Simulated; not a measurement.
Group exchange: C3H4O + C2H5Cl → C2H2O + C3H7Cl

Gas-phase species: C3H4O (methoxyacetylene) `C#COC`, singlet; C2H5Cl (chloroethane) `CCCl`, singlet; C2H2O (ethynol) `C#CO`, singlet; C3H7Cl (2-chloropropane) `CC(C)Cl`, singlet. The partners trade CH3 for H: O–CH3 and C–H bonds give way to O–H and C–CH3.

Shapes, held fixed at every level: PBE0-D4/def2-TZVP. Programs: an electronic-structure code. Electronic energies: no zero-point or thermal term.

**Question.** Estimate ΔE of this reaction.

**Answer.** The highest level, CCSD(T)/CBS estimate, gives ΔE = -54.2 kJ/mol; the levels span -56.6 to -36.9. The column of differences is taken from that level and isn't an error. No measured value is set beside it here. The CBS estimate extrapolates MP2 from def2-TZVPP and def2-QZVPP and adds CCSD(T) − MP2 in the triple-zeta set, cores frozen.

```json
{"level": "HF/def2-SVP", "kind": "Hartree–Fock", "ΔE (kJ/mol)": "-38.3", "less CCSD(T)/CBS estimate": "+15.9"}
{"level": "HF/def2-TZVPP", "kind": "Hartree–Fock", "ΔE (kJ/mol)": "-36.9", "less CCSD(T)/CBS estimate": "+17.3"}
{"level": "SPW92/def2-TZVPP", "kind": "LDA", "ΔE (kJ/mol)": "-56.5", "less CCSD(T)/CBS estimate": "-2.3"}
{"level": "MP2/def2-TZVPP", "kind": "perturbation theory", "ΔE (kJ/mol)": "-56.6", "less CCSD(T)/CBS estimate": "-2.4"}
{"level": "CCSD(T)/def2-SVP", "kind": "coupled cluster or CI", "ΔE (kJ/mol)": "-52.6", "less CCSD(T)/CBS estimate": "+1.6"}
{"level": "CCSD/def2-TZVPP", "kind": "coupled cluster or CI", "ΔE (kJ/mol)": "-50.8", "less CCSD(T)/CBS estimate": "+3.4"}
{"level": "CCSD(T)/CBS estimate", "kind": "coupled cluster or CI", "ΔE (kJ/mol)": "-54.2", "less CCSD(T)/CBS estimate": "0.0"}
```

Run times: 19 timed runs behind this (inputs of 5 to 11 atoms) took 0.25 s to 6.8 min of wall time each (median 10 s), on 2 to 4 threads of Arm Neoverse V1 or Arm Neoverse V2 (where recorded), plus one NVIDIA H100 GPU for one of the runs. Of these: CCSD(T)/def2-SVP single point (4 runs), 0.3 to 6.5 s each on 2 to 4 threads; CCSD(T)/def2-TZVPP single point (4 runs), 2.7 s to 6.8 min each on 2 to 4 threads. Each time covers all that its run computed. Some hosts and some GPUs were shared, so the times are rough. The program was a development build.
